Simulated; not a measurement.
Program: an electronic-structure code.

Input:

```yaml
crystal:
  periodic: [false, false, false]
  atoms:
    - { symbol: Si, position_ang: [-0.152412, 0.284958, 0.075983] }
    - { symbol: "N", position_ang: [0.090013, -0.109569, 1.783484] }
    - { symbol: H, position_ang: [-0.749849, -0.313083, 2.325602] }
    - { symbol: H, position_ang: [0.672511, 0.533184, 2.320285] }
    - { symbol: H, position_ang: [1.196228, 0.424398, -0.533188] }
    - { symbol: H, position_ang: [-0.91575, 1.550902, -0.150256] }
    - { symbol: H, position_ang: [-0.908014, -0.843704, -0.527711] }
    - { symbol: Cl, position_ang: [1.703729, -2.818435, 1.708602] }
    - { symbol: H, position_ang: [1.020745, -1.678552, 1.810497] }
basis:
  gaussian: { orbitals: def2-SVP }
hamiltonian:
  xc: b3lyp
neb:
  order_check: false
  images: 7
  f_tol: 0.03
  max_iterations: 8
  spring: 0.1
  final_atoms:
    - { symbol: Si, position_ang: [-0.152412, 0.284958, 0.075983] }
    - { symbol: "N", position_ang: [0.090013, -0.109569, 1.783484] }
    - { symbol: H, position_ang: [-0.749849, -0.313083, 2.325602] }
    - { symbol: H, position_ang: [0.672511, 0.533184, 2.320285] }
    - { symbol: H, position_ang: [1.196228, 0.424398, -0.533188] }
    - { symbol: H, position_ang: [-0.91575, 1.550902, -0.150256] }
    - { symbol: H, position_ang: [-0.908014, -0.843704, -0.527711] }
    - { symbol: Cl, position_ang: [1.703729, -2.818435, 1.708602] }
    - { symbol: H, position_ang: [1.020745, -1.678552, 1.810497] }
  initial_path: idpp
```

Command:

```bash
$ dft run input.yaml --threads 1 --pin off --max-ram 2048MiB --backend cpu --events-out ev --progress --plain --runs-dir out
```

Problem. Does this input run?

Solution. The program refused the input.

```
Error: invalid value for `neb.final_atoms`: is identical to crystal.atoms — the two endpoints must differ for a path to exist
```

Cost: the B3LYP/def2-SVP path search behind this (9 atoms in its input) lasted 0.02 s of wall time on one thread of Arm Neoverse V2. The host was shared with other jobs. The program was a development build.
